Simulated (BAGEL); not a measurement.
**C3H4O2 (glycidaldehyde) at 4 levels**

Wanted: a comparison of 4 runs (HF/STO-3G, HF/3-21G, HF/6-31G*, HF/def2-SVP) of C3H4O2 (glycidaldehyde). 

The calculation is run with BAGEL 1.2.2.

1 further run of the same task is left out (set aside as unsound or not needed).

### 1 The structure to begin with

C3H4O2 has 9 atoms, charge 0, and is taken as a singlet. As SMILES, `O=CC1CO1`. One bond was lengthened or shortened from a relaxed shape.

Bond lengths: O1–C2 1.379 Å, C2–C3 1.484 Å, C3–C4 1.469 Å, C3–O5 1.420 Å, C4–O5 1.405 Å, C2–H6 1.112 Å, C3–H7 1.087 Å, C4–H8 1.087 Å, C4–H9 1.088 Å. Some angles: O1–C2–C3 123.9°, C2–C3–C4 117.9°, C2–C3–O5 114.9°, C4–C3–O5 58.2°, C3–C4–O5 59.2°, C3–O5–C4 62.7°, O1–C2–H6 122.4°, C3–C2–H6 113.8°, C2–C3–H7 116.5°, C4–C3–H7 119.7°.

### 2 A single-point energy at HF/STO-3G (density fitting with qzvpp-jkfit) (run 1)

Contents of calc.json:

```json
{ "bagel" : [

{
  "title" : "molecule",
  "basis" : "sto-3g",
  "df_basis" : "qzvpp-jkfit",
  "angstrom" : "true",
  "geometry" : [
    { "atom" : "O", "xyz" : [      -0.283194,       2.324379,       1.039200 ] },
    { "atom" : "C", "xyz" : [      -0.221900,       1.329300,       0.086900 ] },
    { "atom" : "C", "xyz" : [       0.483200,       0.038200,       0.283900 ] },
    { "atom" : "C", "xyz" : [      -0.166100,      -1.182400,      -0.212400 ] },
    { "atom" : "O", "xyz" : [       0.904900,      -0.601000,      -0.911800 ] },
    { "atom" : "H", "xyz" : [      -0.710500,       1.425900,      -0.907200 ] },
    { "atom" : "H", "xyz" : [       1.162500,      -0.019400,       1.130100 ] },
    { "atom" : "H", "xyz" : [       0.048100,      -2.117900,       0.297100 ] },
    { "atom" : "H", "xyz" : [      -1.136600,      -1.113700,      -0.698900 ] }
  ]
},

{ "title" : "hf" },

{ "title" : "print", "file" : "orbitals.molden", "orbitals" : "true" }

]}
```

Command:

```sh
$ BAGEL_NUM_THREADS=1 BAGEL calc.json > calc.out
```

Output:

```text
* using 1 threads per process

  ===============================================================
  ===============================================================

  *** Geometry ***

  { "atom" : "O", "xyz" : [     -0.535159,      4.392440,      1.963803 ] },
  { "atom" : "C", "xyz" : [     -0.419330,      2.512013,      0.164217 ] },
  { "atom" : "C", "xyz" : [      0.913116,      0.072188,      0.536493 ] },
  { "atom" : "C", "xyz" : [     -0.313884,     -2.234412,     -0.401378 ] },
  { "atom" : "O", "xyz" : [      1.710013,     -1.135725,     -1.723052 ] },
  { "atom" : "H", "xyz" : [     -1.342650,      2.694560,     -1.714360 ] },
  { "atom" : "H", "xyz" : [      2.196807,     -0.036661,      2.135579 ] },
  { "atom" : "H", "xyz" : [      0.090896,     -4.002251,      0.561438 ] },
  { "atom" : "H", "xyz" : [     -2.147863,     -2.104588,     -1.320730 ] },

  Number of auxiliary basis functions:      451

  Since a DF basis is specified, we compute 2- and 3-index integrals:
    o Being stored without compression. Storage requirement is 0.003 GB

  Number of basis functions:       29
  Number of electrons      :       38

    * METHOD: MOLECULE                             0.14

  *** RHF ***

  === Nuclear Repulsion ===
   160.4274039747

      * DIIS with orbital gradients will be used.

  === RHF iteration (sto-3g) ===
      0       -261.81910343          0.03421512           0.02
      1       -261.90680145          0.03358158           0.02
      2       -262.10936586          0.00284194           0.02
      3       -262.11219992          0.00110032           0.02
      4       -262.11278438          0.00038178           0.02
      5       -262.11290265          0.00019040           0.02
      6       -262.11292578          0.00003346           0.02
      7       -262.11292647          0.00001183           0.02
      8       -262.11292656          0.00000588           0.02
      9       -262.11292659          0.00000362           0.02
     10       -262.11292660          0.00000236           0.02
     11       -262.11292661          0.00000125           0.02
     12       -262.11292661          0.00000066           0.02
     13       -262.11292661          0.00000019           0.02
     14       -262.11292661          0.00000009           0.02
     15       -262.11292661          0.00000004           0.02
     16       -262.11292661          0.00000001           0.02
     17       -262.11292661          0.00000001           0.02
    * SCF iteration converged.

    * Permanent dipole moment:
           (    0.294754,     0.640893,     0.064724) a.u.

    * METHOD: HF                                   0.34

    * METHOD: PRINT                                0.00

  ===============================================================
```

It took 0.64 s on 1 thread of Arm Neoverse V2, shared host.

### 3 A single-point energy at HF/3-21G (density fitting with qzvpp-jkfit) (run 2)

Contents of input.json:

```json
{ "bagel": [

{
  "title": "molecule",
  "basis": "3-21g",
  "df_basis": "qzvpp-jkfit",
  "angstrom": true,
  "geometry": [
    { "atom": "O", "xyz": [      -0.283194,       2.324379,       1.039200 ] },
    { "atom": "C", "xyz": [      -0.221900,       1.329300,       0.086900 ] },
    { "atom": "C", "xyz": [       0.483200,       0.038200,       0.283900 ] },
    { "atom": "C", "xyz": [      -0.166100,      -1.182400,      -0.212400 ] },
    { "atom": "O", "xyz": [       0.904900,      -0.601000,      -0.911800 ] },
    { "atom": "H", "xyz": [      -0.710500,       1.425900,      -0.907200 ] },
    { "atom": "H", "xyz": [       1.162500,      -0.019400,       1.130100 ] },
    { "atom": "H", "xyz": [       0.048100,      -2.117900,       0.297100 ] },
    { "atom": "H", "xyz": [      -1.136600,      -1.113700,      -0.698900 ] }
  ]
},

{
  "title": "hf"
},

{
  "title": "print",
  "file": "orbitals.molden",
  "orbitals": true
}

]}
```

Command:

```sh
$ BAGEL_NUM_THREADS=1 BAGEL input.json > input.out
```

Output:

```text
* using 1 threads per process

  ===============================================================
  ===============================================================

  *** Geometry ***

  { "atom" : "O", "xyz" : [     -0.535159,      4.392440,      1.963803 ] },
  { "atom" : "C", "xyz" : [     -0.419330,      2.512013,      0.164217 ] },
  { "atom" : "C", "xyz" : [      0.913116,      0.072188,      0.536493 ] },
  { "atom" : "C", "xyz" : [     -0.313884,     -2.234412,     -0.401378 ] },
  { "atom" : "O", "xyz" : [      1.710013,     -1.135725,     -1.723052 ] },
  { "atom" : "H", "xyz" : [     -1.342650,      2.694560,     -1.714360 ] },
  { "atom" : "H", "xyz" : [      2.196807,     -0.036661,      2.135579 ] },
  { "atom" : "H", "xyz" : [      0.090896,     -4.002251,      0.561438 ] },
  { "atom" : "H", "xyz" : [     -2.147863,     -2.104588,     -1.320730 ] },

  Number of auxiliary basis functions:      451

  Since a DF basis is specified, we compute 2- and 3-index integrals:
    o Being stored without compression. Storage requirement is 0.010 GB

  Number of basis functions:       53
  Number of electrons      :       38

    * METHOD: MOLECULE                             0.14

  *** RHF ***

  === Nuclear Repulsion ===
   160.4274039747

      * DIIS with orbital gradients will be used.

  === RHF iteration (3-21g) ===
      0       -263.81679639          0.03081559           0.03
      1       -263.85754120          0.03154564           0.03
      2       -264.04227298          0.00312112           0.03
      3       -264.04527305          0.00175041           0.03
      4       -264.04607987          0.00039705           0.03
      5       -264.04624375          0.00021585           0.03
      6       -264.04627793          0.00010580           0.03
      7       -264.04628762          0.00003107           0.03
      8       -264.04628820          0.00002140           0.03
      9       -264.04628837          0.00000518           0.03
     10       -264.04628838          0.00000266           0.03
     11       -264.04628838          0.00000137           0.03
     12       -264.04628838          0.00000073           0.03
     13       -264.04628838          0.00000042           0.03
     14       -264.04628838          0.00000024           0.03
     15       -264.04628838          0.00000017           0.03
     16       -264.04628838          0.00000006           0.03
     17       -264.04628838          0.00000003           0.03
     18       -264.04628838          0.00000001           0.03
     19       -264.04628838          0.00000001           0.03
    * SCF iteration converged.

    * Permanent dipole moment:
           (    0.516617,     1.193470,     0.114932) a.u.

    * METHOD: HF                                   0.74

    * METHOD: PRINT                                0.01

  ===============================================================
```

Wall time 1.1 s (1 thread of Arm Neoverse V2, shared host).

Run 3 isn't shown in full; the table further down has it.

### 4 A single-point energy at HF/def2-SVP (density fitting with qzvpp-jkfit) (run 4)

Contents of calc.json:

```json
{ "bagel": [

{
  "title": "molecule",
  "basis": "svp",
  "df_basis": "qzvpp-jkfit",
  "angstrom": true,
  "geometry": [
    { "atom": "O", "xyz": [      -0.283194,       2.324379,       1.039200 ] },
    { "atom": "C", "xyz": [      -0.221900,       1.329300,       0.086900 ] },
    { "atom": "C", "xyz": [       0.483200,       0.038200,       0.283900 ] },
    { "atom": "C", "xyz": [      -0.166100,      -1.182400,      -0.212400 ] },
    { "atom": "O", "xyz": [       0.904900,      -0.601000,      -0.911800 ] },
    { "atom": "H", "xyz": [      -0.710500,       1.425900,      -0.907200 ] },
    { "atom": "H", "xyz": [       1.162500,      -0.019400,       1.130100 ] },
    { "atom": "H", "xyz": [       0.048100,      -2.117900,       0.297100 ] },
    { "atom": "H", "xyz": [      -1.136600,      -1.113700,      -0.698900 ] }
  ]
},

{
  "title": "hf"
},

{
  "title": "print",
  "file": "orbitals.molden",
  "orbitals": true
}

]}
```

Command:

```sh
$ BAGEL_NUM_THREADS=1 BAGEL calc.json > calc.out
```

Output:

```text
* using 1 threads per process

  ===============================================================
  ===============================================================

  *** Geometry ***

  { "atom" : "O", "xyz" : [     -0.535159,      4.392440,      1.963803 ] },
  { "atom" : "C", "xyz" : [     -0.419330,      2.512013,      0.164217 ] },
  { "atom" : "C", "xyz" : [      0.913116,      0.072188,      0.536493 ] },
  { "atom" : "C", "xyz" : [     -0.313884,     -2.234412,     -0.401378 ] },
  { "atom" : "O", "xyz" : [      1.710013,     -1.135725,     -1.723052 ] },
  { "atom" : "H", "xyz" : [     -1.342650,      2.694560,     -1.714360 ] },
  { "atom" : "H", "xyz" : [      2.196807,     -0.036661,      2.135579 ] },
  { "atom" : "H", "xyz" : [      0.090896,     -4.002251,      0.561438 ] },
  { "atom" : "H", "xyz" : [     -2.147863,     -2.104588,     -1.320730 ] },

  Number of auxiliary basis functions:      451

  Since a DF basis is specified, we compute 2- and 3-index integrals:
    o Being stored without compression. Storage requirement is 0.029 GB

  Number of basis functions:       90
  Number of electrons      :       38

    * METHOD: MOLECULE                             0.19

  *** RHF ***

  === Nuclear Repulsion ===
   160.4274039747

      * DIIS with orbital gradients will be used.

  === RHF iteration (svp) ===
      0       -265.08657484          0.01915813           0.06
      1       -265.15677820          0.01839173           0.06
      2       -265.33145120          0.00232889           0.06
      3       -265.33513058          0.00113075           0.07
      4       -265.33596635          0.00025959           0.06
      5       -265.33607393          0.00014321           0.06
      6       -265.33610992          0.00007701           0.06
      7       -265.33612603          0.00002670           0.06
      8       -265.33612746          0.00000921           0.06
      9       -265.33612754          0.00000617           0.06
     10       -265.33612758          0.00000187           0.06
     11       -265.33612758          0.00000067           0.06
     12       -265.33612758          0.00000030           0.06
     13       -265.33612758          0.00000018           0.06
     14       -265.33612758          0.00000010           0.06
     15       -265.33612758          0.00000005           0.06
     16       -265.33612758          0.00000004           0.06
     17       -265.33612758          0.00000002           0.06
     18       -265.33612758          0.00000001           0.06
    * SCF iteration converged.

    * Permanent dipole moment:
           (    0.432821,     1.317769,     0.295805) a.u.

    * METHOD: HF                                   1.35

    * METHOD: PRINT                                0.01

  ===============================================================
```

It took 1.7 s on 1 thread of Arm Neoverse V2, shared host; peak memory 0.12 GiB.

### 5 Overview of the runs

| run | level | energy (Eh) | dipole moment (D) | HOMO energy (eV) | LUMO energy (eV) | wall time |
| --- | --- | --- | --- | --- | --- | --- |
| 1 | HF/STO-3G (density fitting with qzvpp-jkfit) | -262.112927 | 1.80 | -9.06 | 5.87 | 0.64 s |
| 2 | HF/3-21G (density fitting with qzvpp-jkfit) | -264.046288 | 3.32 | -11.81 | 2.34 | 1.1 s |
| 3 | HF/6-31G* (density fitting with qzvpp-jkfit, spherical functions) | -265.542813 | 3.59 | -11.99 | 2.27 | 1.4 s |
| 4 | HF/def2-SVP (density fitting with qzvpp-jkfit) | -265.336128 | 3.60 | -12.12 | 2.06 | 1.7 s |

### 6 Outcome

```
            quantity          value
 run 4: total energy  -265.33613 Eh
run 4: dipole moment         3.60 D
  run 4: HOMO energy      -12.12 eV
  run 4: LUMO energy        2.06 eV
run 4: HOMO–LUMO gap       14.18 eV
```

**Reading.** The dipole moment (its size) runs from 1.80 D (HF/STO-3G) to 3.60 D (HF/def2-SVP). The HOMO–LUMO gap runs from 14.16 eV (HF/3-21G) to 14.93 eV (HF/STO-3G). In run 1 the basis is minimal, so the values are rough. All runs together took 4.9 s, the longest 1.7 s.
